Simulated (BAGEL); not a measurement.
**triplet C4H3Cl: levels of theory compared**

We compute a comparison of 3 runs (UHF/STO-3G, UHF/3-21G, UHF/6-31G*) of triplet C4H3Cl. 

The calculation is run with BAGEL 1.2.2.

24 further runs of the same task are left out: 2 that didn't finish, 22 set aside as unsound or not needed.

### 1 Starting point

C4H3Cl has 8 atoms, charge 0, and is taken as a triplet. As SMILES of the parent species, `C#C/C=C/Cl`. The shape is that of a GFN2-xTB optimisation. That shape belongs to the parent species and isn't relaxed for this state.

Bond lengths: C1–C2 1.201 Å, C2–C3 1.408 Å, C3–C4 1.330 Å, C4–Cl5 1.716 Å, C1–H6 1.049 Å, C3–H7 1.081 Å, C4–H8 1.079 Å. Angles: C1–C2–C3 178.1°, C2–C3–C4 122.1°, C3–C4–Cl5 122.7°, C2–C1–H6 179.0°, C2–C3–H7 116.4°, C4–C3–H7 121.5°, C3–C4–H8 123.0°, Cl5–C4–H8 114.3°.

### 2 A single-point energy at UHF/STO-3G (density fitting with qzvpp-jkfit) (run 1)

job.json reads:

```json
{ "bagel" : [

{
  "title" : "molecule",
  "basis" : "sto-3g",
  "df_basis" : "qzvpp-jkfit",
  "angstrom" : true,
  "geometry" : [
    { "atom" : "C", "xyz" : [   -0.451250,    1.033170,    1.866040 ] },
    { "atom" : "C", "xyz" : [   -0.001490,    0.506490,    0.884680 ] },
    { "atom" : "C", "xyz" : [    0.568720,   -0.092740,   -0.254840 ] },
    { "atom" : "C", "xyz" : [   -0.170530,   -0.694410,   -1.183110 ] },
    { "atom" : "Cl", "xyz" : [    0.509860,   -1.430170,   -2.576000 ] },
    { "atom" : "H", "xyz" : [   -0.854800,    1.479130,    2.725510 ] },
    { "atom" : "H", "xyz" : [    1.645700,   -0.040220,   -0.336860 ] },
    { "atom" : "H", "xyz" : [   -1.246220,   -0.761260,   -1.125420 ] }
  ]
},
{ "title" : "uhf", "nopen" : 2 },
{ "title" : "print", "file" : "orbitals.molden", "orbitals" : true }

]}
```

Launch:

```bash
$ BAGEL_NUM_THREADS=1 BAGEL job.json > job.out
```

Output:

```text
* using 1 threads per process

  ===============================================================
  ===============================================================

  *** Geometry ***

  { "atom" : "C", "xyz" : [     -0.852739,      1.952408,      3.526305 ] },
  { "atom" : "C", "xyz" : [     -0.002816,      0.957127,      1.671803 ] },
  { "atom" : "C", "xyz" : [      1.074725,     -0.175253,     -0.481578 ] },
  { "atom" : "C", "xyz" : [     -0.322255,     -1.312245,     -2.235754 ] },
  { "atom" : "Cl", "xyz" : [      0.963496,     -2.702630,     -4.867934 ] },
  { "atom" : "H", "xyz" : [     -1.615338,      2.795151,      5.150467 ] },
  { "atom" : "H", "xyz" : [      3.109922,     -0.076005,     -0.636573 ] },
  { "atom" : "H", "xyz" : [     -2.355014,     -1.438573,     -2.126736 ] },

  Number of auxiliary basis functions:      482

  Since a DF basis is specified, we compute 2- and 3-index integrals:
    o Being stored without compression. Storage requirement is 0.004 GB

  Number of basis functions:       32
  Number of electrons      :       44

    * METHOD: MOLECULE                             0.17

  *** Open-shell HF ***

  === Nuclear Repulsion ===
   168.1458258346

      * DIIS with orbital gradients will be used.

  === UHF iteration (sto-3g) ===
      0       -605.59525607          0.02109588           0.05
      1       -605.66067850          0.01113785           0.05
      2       -605.67894384          0.00587080           0.05
      3       -605.68675706          0.00274409           0.05
      4       -605.69327695          0.00188527           0.05
      5       -605.69781059          0.00114320           0.05
      6       -605.70039386          0.00024813           0.05
      7       -605.70085106          0.00011994           0.05
      8       -605.70127523          0.00005883           0.05
      9       -605.70160769          0.00004364           0.05
     10       -605.70185067          0.00003693           0.05
     11       -605.70206296          0.00003276           0.05
     12       -605.70233659          0.00002074           0.05
     13       -605.70231516          0.00000827           0.05
     14       -605.70236725          0.00000557           0.05
     15       -605.70236434          0.00000238           0.05
     16       -605.70236674          0.00000102           0.05
     17       -605.70236776          0.00000021           0.05
     18       -605.70236780          0.00000008           0.05
     19       -605.70236780          0.00000004           0.05
     20       -605.70236781          0.00000001           0.05
     21       -605.70236780          0.00000000           0.05
    * SCF iteration converged.

    * S^2 (UHF) is 2.3112

    * Permanent dipole moment:
           (    0.271973,    -0.345454,    -0.650410) a.u.

    * METHOD: UHF                                  1.13

    * METHOD: PRINT                                0.00

  ===============================================================
```

Wall time 1.5 s (1 thread of Arm Neoverse V2, shared host).

### 3 A single-point energy at UHF/3-21G (density fitting with qzvpp-jkfit) (run 2)

job.json reads:

```json
{ "bagel" : [

{
  "title" : "molecule",
  "basis" : "3-21g",
  "df_basis" : "qzvpp-jkfit",
  "angstrom" : true,
  "geometry" : [
    { "atom" : "C", "xyz" : [      -0.451250,       1.033170,       1.866040 ] },
    { "atom" : "C", "xyz" : [      -0.001490,       0.506490,       0.884680 ] },
    { "atom" : "C", "xyz" : [       0.568720,      -0.092740,      -0.254840 ] },
    { "atom" : "C", "xyz" : [      -0.170530,      -0.694410,      -1.183110 ] },
    { "atom" : "Cl", "xyz" : [       0.509860,      -1.430170,      -2.576000 ] },
    { "atom" : "H", "xyz" : [      -0.854800,       1.479130,       2.725510 ] },
    { "atom" : "H", "xyz" : [       1.645700,      -0.040220,      -0.336860 ] },
    { "atom" : "H", "xyz" : [      -1.246220,      -0.761260,      -1.125420 ] }
  ]
},

{
  "title" : "uhf",
  "nopen" : 2
},

{
  "title" : "print",
  "file" : "orbitals.molden",
  "orbitals" : true
}

]}
```

Launch:

```bash
$ BAGEL_NUM_THREADS=1 BAGEL job.json > job.out
```

Output:

```text
* using 1 threads per process

  ===============================================================
  ===============================================================

  *** Geometry ***

  { "atom" : "C", "xyz" : [     -0.852739,      1.952408,      3.526305 ] },
  { "atom" : "C", "xyz" : [     -0.002816,      0.957127,      1.671803 ] },
  { "atom" : "C", "xyz" : [      1.074725,     -0.175253,     -0.481578 ] },
  { "atom" : "C", "xyz" : [     -0.322255,     -1.312245,     -2.235754 ] },
  { "atom" : "Cl", "xyz" : [      0.963496,     -2.702630,     -4.867934 ] },
  { "atom" : "H", "xyz" : [     -1.615338,      2.795151,      5.150467 ] },
  { "atom" : "H", "xyz" : [      3.109922,     -0.076005,     -0.636573 ] },
  { "atom" : "H", "xyz" : [     -2.355014,     -1.438573,     -2.126736 ] },

  Number of auxiliary basis functions:      482

  Since a DF basis is specified, we compute 2- and 3-index integrals:
    o Being stored without compression. Storage requirement is 0.012 GB

  Number of basis functions:       55
  Number of electrons      :       44

    * METHOD: MOLECULE                             0.17

  *** Open-shell HF ***

  === Nuclear Repulsion ===
   168.1458258346

      * DIIS with orbital gradients will be used.

  === UHF iteration (3-21g) ===
      0       -609.36254770          0.02623375           0.09
      1       -609.43483846          0.00953079           0.09
      2       -609.44773377          0.00463441           0.09
      3       -609.45257270          0.00227319           0.09
      4       -609.45650134          0.00127013           0.09
      5       -609.45876389          0.00096942           0.09
      6       -609.46084196          0.00046934           0.09
      7       -609.46143346          0.00021130           0.09
      8       -609.46165062          0.00008394           0.09
      9       -609.46176971          0.00003044           0.09
[... 11 lines of this table left out ...]
     21       -609.46197572          0.00000005           0.09
     22       -609.46197572          0.00000002           0.09
     23       -609.46197572          0.00000001           0.09
     24       -609.46197572          0.00000001           0.09
    * SCF iteration converged.

    * S^2 (UHF) is 2.1988

    * Permanent dipole moment:
           (    0.249569,    -0.322653,    -0.611052) a.u.

    * METHOD: UHF                                  2.38

    * METHOD: PRINT                                0.01

  ===============================================================
```

It took 2.7 s on 1 thread of Arm Neoverse V2, shared host.

### 4 The energy at UHF/6-31G(d) (density fitting with qzvpp-jkfit, spherical functions) (run 3)

hf.json reads:

```json
{ "bagel" : [

{
  "title" : "molecule",
  "basis" : "6-31gs.json",
  "df_basis" : "qzvpp-jkfit",
  "angstrom" : true,
  "geometry" : [
    { "atom" : "C", "xyz" : [      -0.451250,       1.033170,       1.866040 ] },
    { "atom" : "C", "xyz" : [      -0.001490,       0.506490,       0.884680 ] },
    { "atom" : "C", "xyz" : [       0.568720,      -0.092740,      -0.254840 ] },
    { "atom" : "C", "xyz" : [      -0.170530,      -0.694410,      -1.183110 ] },
    { "atom" : "Cl", "xyz" : [       0.509860,      -1.430170,      -2.576000 ] },
    { "atom" : "H", "xyz" : [      -0.854800,       1.479130,       2.725510 ] },
    { "atom" : "H", "xyz" : [       1.645700,      -0.040220,      -0.336860 ] },
    { "atom" : "H", "xyz" : [      -1.246220,      -0.761260,      -1.125420 ] }
  ]
},

{
  "title" : "uhf",
  "nopen" : 2
},

{
  "title" : "print",
  "file" : "orbitals.molden",
  "orbitals" : true
}

]}
```

The basis set 6-31G* is read from a file made from the Basis Set Exchange's data (not shown).

Launch:

```bash
$ BAGEL_NUM_THREADS=1 BAGEL hf.json > hf.out
```

Output:

```text
* using 1 threads per process

  ===============================================================
  ===============================================================

  *** Geometry ***

  { "atom" : "C", "xyz" : [     -0.852739,      1.952408,      3.526305 ] },
  { "atom" : "C", "xyz" : [     -0.002816,      0.957127,      1.671803 ] },
  { "atom" : "C", "xyz" : [      1.074725,     -0.175253,     -0.481578 ] },
  { "atom" : "C", "xyz" : [     -0.322255,     -1.312245,     -2.235754 ] },
  { "atom" : "Cl", "xyz" : [      0.963496,     -2.702630,     -4.867934 ] },
  { "atom" : "H", "xyz" : [     -1.615338,      2.795151,      5.150467 ] },
  { "atom" : "H", "xyz" : [      3.109922,     -0.076005,     -0.636573 ] },
  { "atom" : "H", "xyz" : [     -2.355014,     -1.438573,     -2.126736 ] },

  Number of auxiliary basis functions:      482

  Since a DF basis is specified, we compute 2- and 3-index integrals:
    o Being stored without compression. Storage requirement is 0.025 GB

  Number of basis functions:       80
  Number of electrons      :       44

    * METHOD: MOLECULE                             0.23

  *** Open-shell HF ***

  === Nuclear Repulsion ===
   168.1458258346

      * DIIS with orbital gradients will be used.

  === UHF iteration (6-31gs.json) ===
      0       -612.38749182          0.02358744           0.14
      1       -612.47818909          0.00844965           0.14
      2       -612.49287812          0.00380279           0.14
      3       -612.49773168          0.00175992           0.14
      4       -612.50126759          0.00095527           0.14
      5       -612.50332280          0.00074224           0.14
      6       -612.50527762          0.00043208           0.14
      7       -612.50591549          0.00023929           0.14
      8       -612.50614168          0.00010521           0.14
      9       -612.50625768          0.00003645           0.14
[... 12 lines of this table left out ...]
     22       -612.50642033          0.00000005           0.15
     23       -612.50642033          0.00000002           0.15
     24       -612.50642033          0.00000001           0.16
     25       -612.50642033          0.00000001           0.15
    * SCF iteration converged.

    * S^2 (UHF) is 2.1810

    * Permanent dipole moment:
           (    0.227203,    -0.277248,    -0.528091) a.u.

    * METHOD: UHF                                  3.94

    * METHOD: PRINT                                0.01

  ===============================================================
```

Run time: 4.5 s. Hardware: 1 thread of Arm Neoverse V2, shared host; peak memory 0.11 GiB.

### 5 The series

```
run                                                               level  energy (Eh)  dipole moment (D)   ⟨S²⟩  wall time
  1                       UHF/STO-3G (density fitting with qzvpp-jkfit)  -605.702368               2.00  2.311      1.5 s
  2                        UHF/3-21G (density fitting with qzvpp-jkfit)  -609.461976               1.87  2.199      2.7 s
  3  UHF/6-31G* (density fitting with qzvpp-jkfit, spherical functions)  -612.506420               1.62  2.181      4.5 s
```

### 6 What came out

| quantity | value |
| --- | --- |
| run 3: total energy | -612.50642 Eh |
| run 3: dipole moment | 1.62 D |
| run 3: ⟨S²⟩ | 2.181 |

In words: The dipole moment (its size) runs from 1.62 D (UHF/6-31G*) to 2.00 D (UHF/STO-3G). In run 1 the basis is minimal, so the values are rough. Spin contamination of the reference: run 1 ⟨S²⟩ = 2.31, run 2 ⟨S²⟩ = 2.20, run 3 ⟨S²⟩ = 2.18. All runs together took 8.7 s, the longest 4.5 s.
